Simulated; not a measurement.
Si (SMILES [Si]), triplet. Base run: HF/aug-cc-pVDZ.

Input for the program:
Input:
```yaml
crystal:
  periodic: [false, false, false]
  atoms:
    - {symbol: Si, position_ang: [0.00000000, 0.00000000, 0.00000000]}
basis:
  gaussian:
    orbitals: aug-cc-pVDZ
hamiltonian:
  xc: hf
magnetization: {spin_polarized: true, initial_magnetization: 2}
```

Each row names what was changed in the base input (with any setting that the change needs).

| change | ΔE vs base (eV) | <S^2> |
|---|---|---|
| base | 0.00 | 2.014 |
| charge = 1; multiplicity = 2 | 7.65 | 0.764 |
| charge = 1; multiplicity = 2; reference = restricted open-shell | 7.77 | 0.750 |
| charge = -1; multiplicity = 2; reference = restricted open-shell | 0.83 | 0.750 |
| charge = 0; multiplicity = 5 | 2.63 | 6.000 |
| charge = 0; multiplicity = 1 | 1.68 | 0.000 |
| charge = -1; multiplicity = 2 | -0.31 | 1.795 |
| charge = 0; multiplicity = 7; reference = restricted open-shell | 109.83 | 12.000 |
| charge = 1; multiplicity = 4 | 11.56 | 3.750 |
| charge = 2; multiplicity = 3 | 28.78 | 2.000 |
| charge = 0; multiplicity = 7 | 109.83 | 12.000 |
| reference = restricted open-shell | 0.11 | 2.000 |
| charge = 0; multiplicity = 5; reference = restricted open-shell | 2.63 | 6.000 |

All states are at the same geometry, so the differences are vertical. Another spin state of an ion may lie lower. Anions depend strongly on diffuse functions, and one that lies above the neutral species isn't bound at this level. A row whose <S^2> is well above S(S+1) is a mixture of spin states.
